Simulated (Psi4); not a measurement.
**H3O+ (SMILES [OH3+]): B3LYP/6-31G(d) (spherical functions)**

What is the energy change on altering one bond length of H3O+ at B3LYP/6-31G* (spherical functions)? 

Program for the calculation: Psi4 1.11.

### 1 Starting point

H3O+: 4 atoms, total charge +1, spin state singlet. SMILES: `[OH3+]`. The shape is that of a PBE0-D4/def2-TZVP optimisation.

Bond lengths: O1–H2 0.978 Å, O1–H3 0.978 Å, O1–H4 0.978 Å. Angles: H2–O1–H3 113.0°, H2–O1–H4 113.0°, H3–O1–H4 113.0°.

### 2 Energy and forces at B3LYP/6-31G(d) (spherical functions)

File job.py:

```python
import psi4

psi4.set_memory(2200000000)
psi4.set_num_threads(1)
psi4.core.set_output_file('output.dat', False)

m = psi4.geometry("""
1 1
O      0.34387346    -0.10714747    -0.09970195
H      0.41396340     1.73560006     0.02861045
H     -0.77269012    -0.69596723    -1.45013803
H      0.01485325    -0.93248536     1.52126732
units au
symmetry c1
no_reorient
no_com
""")

psi4.set_options({
    'basis': '6-31G*',
    'puream': True,
    'e_convergence': 1e-09,
    'd_convergence': 1e-08,
    'scf_type': 'pk',
    'dft_radial_points': 99,
    'dft_spherical_points': 590,
})

E, wfn = psi4.gradient('b3lyp', return_wfn=True)
print('gradient / Eh bohr^-1')
print(E.np.round(6))
print(f'energy = {wfn.energy():.10f} Eh')
for k, v in sorted(psi4.core.scalar_variables().items()):
    print(f'{k:45s} {v:18.10f}')
```

On the command line:

```
$ python job.py
```

output.dat:

```text
[...]
  Running in c1 symmetry.
[...]
  Nuclear repulsion =   13.956307389084099
[...]
  Multiplicity = 1
[...]
  Nalpha       = 5
  Nbeta        = 5
[...]
    Number of basis functions: 20
[...]
   @RKS iter   1:   -76.63014781346283    2.34911e-01   2.00586e-02 ADIIS/DIIS
[...]
   @RKS iter   7:   -76.68705172834828   -1.76215e-12   6.20743e-09 DIIS
[...]
    Orbital Energies [Eh]
    ---------------------
    Doubly Occupied:
       1A    -19.579098     2A     -1.456994     3A     -0.945844
       4A     -0.945814     5A     -0.742168
[...]
  @RKS Final Energy:   -76.68705172834828
   => Energetics <=
    Nuclear Repulsion Energy =             13.9563073890840990
    One-Electron Energy =                -128.4845587007051222
    Two-Electron Energy =                  45.4517891637807239
    DFT Exchange-Correlation Energy =      -7.6105895805079822
    Empirical Dispersion Energy =           0.0000000000000000
    VV10 Nonlocal Energy =                  0.0000000000000000
    Total Energy =                        -76.6870517283482656
[...]
 Multipole Moments:
 ------------------------------------------------------------------------------------
     Multipole            Electronic (a.u.)      Nuclear  (a.u.)        Total (a.u.)
 ------------------------------------------------------------------------------------
 L = 1.  Multiply by 2.5417464519 to convert [e a0] to [Debye]
 Dipole X            :         -2.7480209            2.4071142           -0.3409067
 Dipole Y            :          0.8562847           -0.7500323            0.1062524
 Dipole Z            :          0.7967114           -0.6978759            0.0988356
 Magnitude           :                                                    0.3705070
[...]
  -Total Gradient:
     Atom            X                  Y                   Z
    ------   -----------------  -----------------  -----------------
       1       -0.008433567900     0.002640652446     0.002442900833
       2        0.000311137705    -0.008937886523    -0.000781459644
       3        0.005929463107     0.002576801411     0.006228234790
       4        0.002192704466     0.003720578846    -0.007889609155
[...]
```

Standard output:

```text
gradient / Eh bohr^-1
[[-0.008434  0.002641  0.002443]
 [ 0.000311 -0.008938 -0.000781]
 [ 0.005929  0.002577  0.006228]
 [ 0.002193  0.003721 -0.00789 ]]
energy = -76.6870517283 Eh
CURRENT ENERGY                                    -76.6870517283
CURRENT REFERENCE ENERGY                          -76.6870517283
DD SOLVATION ENERGY                                 0.0000000000
DFT FUNCTIONAL TOTAL ENERGY                       -76.6870517283
DFT TOTAL ENERGY                                  -76.6870517283
DFT VV10 ENERGY                                     0.0000000000
DFT XC ENERGY                                      -7.6105895805
GRID ELECTRONS ALPHA                                4.9999999793
GRID ELECTRONS BETA                                 4.9999999793
GRID ELECTRONS TOTAL                                9.9999999585
NUCLEAR REPULSION ENERGY                           13.9563073891
ONE-ELECTRON ENERGY                              -128.4845587007
PCM POLARIZATION ENERGY                             0.0000000000
PE ENERGY                                           0.0000000000
SCF ITERATION ENERGY                              -76.6870517283
SCF ITERATIONS                                      7.0000000000
SCF TOTAL ENERGY                                  -76.6870517283
TWO-ELECTRON ENERGY                                45.4517891638
XC GRID RADIAL POINTS                              99.0000000000
XC GRID SPHERICAL POINTS                          590.0000000000
XC GRID TOTAL POINTS                           225076.0000000000
```

Run time: 3.9 s. Hardware: 1 thread of AMD EPYC 7R43 (Zen 3), shared host; peak memory 0.35 GiB.

### 3 The distorted shape

File calc.in:

```
memory 2200 mb

molecule {
  1 1
  O      0.51131643    -0.01884624     0.10281433
  H      0.58140637     1.82390129     0.23112673
  H     -0.77269012    -0.69596723    -1.45013803
  H      0.18229621    -0.84418412     1.72378360
  units au
  symmetry c1
  no_reorient
  no_com
}

set puream true
set e_convergence 1e-09
set d_convergence 1e-08
set scf_type pk
set dft_radial_points 99
set dft_spherical_points 590

result, w = gradient('b3lyp/6-31G*', return_wfn=True)
oeprop(w, 'MULLIKEN_CHARGES', 'MAYER_INDICES', 'WIBERG_LOWDIN_INDICES')
```

On the command line:

```
$ psi4 calc.in calc.out -n 1
```

calc.out:

```text
[...]
  Running in c1 symmetry.
[...]
  Nuclear repulsion =   13.346052389774892
[...]
  Multiplicity = 1
[...]
  Nalpha       = 5
  Nbeta        = 5
[...]
    Number of basis functions: 20
[...]
   @RKS iter   1:   -76.61782279213901    1.74496e-01   1.98877e-02 ADIIS/DIIS
[...]
   @RKS iter   8:   -76.67577081441686   -2.16005e-12   9.58156e-09 DIIS
[...]
    Orbital Energies [Eh]
    ---------------------
    Doubly Occupied:
       1A    -19.574765     2A     -1.427384     3A     -0.932152
       4A     -0.898576     5A     -0.726577
[...]
  @RKS Final Energy:   -76.67577081441686
   => Energetics <=
    Nuclear Repulsion Energy =             13.3460523897748917
    One-Electron Energy =                -127.4904980314328213
    Two-Electron Energy =                  45.0384423158467371
    DFT Exchange-Correlation Energy =      -7.5697674886056845
    Empirical Dispersion Energy =           0.0000000000000000
    VV10 Nonlocal Energy =                  0.0000000000000000
    Total Energy =                        -76.6757708144168646
[...]
 Multipole Moments:
 ------------------------------------------------------------------------------------
     Multipole            Electronic (a.u.)      Nuclear  (a.u.)        Total (a.u.)
 ------------------------------------------------------------------------------------
 L = 1.  Multiply by 2.5417464519 to convert [e a0] to [Debye]
 Dipole X            :         -4.3546941            4.0815439           -0.2731502
 Dipole Y            :          0.0037469            0.1329800            0.1367270
 Dipole Z            :         -1.1558896            1.3272869            0.1713974
 Magnitude           :                                                    0.3502604
[...]
  -Total Gradient:
     Atom            X                  Y                   Z
    ------   -----------------  -----------------  -----------------
       1        0.037785369901     0.029713323798     0.063171884451
       2        0.002110983655    -0.008235344266    -0.000159546365
       3       -0.043749326745    -0.024967480427    -0.056269630431
       4        0.003853527240     0.003489261909    -0.006742992932
[...]
  Mulliken Charges: (a.u.)
   Center  Symbol    Alpha    Beta     Spin     Total
       1     O     4.34192  4.34192  0.00000 -0.68385
       2     H     0.22309  0.22309  0.00000  0.55381
       3     H     0.21188  0.21188  0.00000  0.57624
       4     H     0.22310  0.22310  0.00000  0.55380
   Total alpha =  5.00000, Total beta =  5.00000, Total charge =  1.00000
  Mayer Bond Indices:
[...]
```

It took 4.2 s on 1 thread of AMD EPYC 7R43 (Zen 3), shared host; peak memory 0.35 GiB.

### 4 Outcome

Level: B3LYP/6-31G* (spherical functions).

```
                                                         quantity         value
                                        first shape: total energy  -76.68705 Eh
                                         first shape: HOMO energy     -20.20 eV
                                         first shape: LUMO energy      -7.19 eV
                                       first shape: HOMO–LUMO gap      13.00 eV
                            first shape: largest force on an atom    0.471 eV/Å
                                    distorted shape: total energy  -76.67577 Eh
                                     distorted shape: HOMO energy     -19.77 eV
                                     distorted shape: LUMO energy      -8.00 eV
                                   distorted shape: HOMO–LUMO gap      11.77 eV
                        distorted shape: largest force on an atom    4.082 eV/Å
energy change with the O1–H3 bond stretched from 0.978 to 1.125 Å      0.307 eV
```

With the O1–H3 bond stretched from 0.978 to 1.125 Å the energy rises by 0.31 eV (7.1 kcal/mol). The first shape isn't relaxed at this level, so the change isn't measured from a minimum. The largest force (first shape) is 0.47 eV/Å: the shape isn't a stationary point for this species at this level. Mulliken charges (distorted shape) run from -0.68 on O1 to +0.58 on H3.
